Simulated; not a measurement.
in.yaml

```yaml
crystal:
  periodic: [false, false, false]
  atoms:
    - {symbol: C, position_ang: [0.064568, 0.023749, -2.898584]}
    - {symbol: Al, position_ang: [-0.100306, 0.032123, -0.988190]}
    - {symbol: Si, position_ang: [-0.023685, -0.000301, 1.192930]}
    - {symbol: H, position_ang: [0.059423, -0.055571, 2.693844]}
basis:
  gaussian: {orbitals: cc-pVDZ}
correlation: {method: fic_mrcisd_q, electrons: outside_noble_gas, active_space: {window: {electrons: 2, orbitals: 2}, states: [{multiplicity: 1, irrep: Sigma, weights: [1]}]}}
scf: {lower_state_search: off}
```

```sh
$ dft run in.yaml --threads 1 --pin off --events-out ev --progress --plain --max-ram 2393MiB
```

(1) One thing in this input was set wrong on purpose, beside settings that are merely unusual. What is the gravest fault, and what does the program do?

Results:

(1) Irrep not in the group. How the run ends: stopped by an error.
```
these checks for a lower state are left out or cut short: stability, starts, cluster_reference, orbital_swaps, neighbouring_geometries, increment
1004 factors; integrals over basis functions are off by at most 2.2e-7 eV
mean field evaluation 1: about -15471.8580 eV, gradient 4.4e1 eV
mean field evaluation 2: about -15471.8971 eV, gradient 4.4e1 eV
mean field evaluation 4: about -15479.8380 eV, gradient 7.8e0 eV
mean field evaluation 8: about -15481.1824 eV, gradient 6.9e-1 eV
mean field evaluation 16: about -15481.1878 eV, gradient 3.2e-2 eV
mean field evaluation 32: about -15481.9746 eV, gradient 2.6e-6 eV
mean field -15481.97457822 eV, -568.9520716901 hartree, gradient 2.6e-6 eV, S^2 0.000000; 0 other end points of the search recorded, 0 dependent functions left out
reference -15481.97457822 eV, -568.9520716901 hartree; 17, 17 occupied and 38, 38 virtual orbitals, 1004 factors
Error: the irrep Sigma is not accepted for these orbitals, which take A, or 1 to 1
```

Cost: the calculation behind this (4 atoms in its input) lasted 3.6 s of wall time on one thread of AMD EPYC. The host was shared, so the time is rough. The program was a development build.
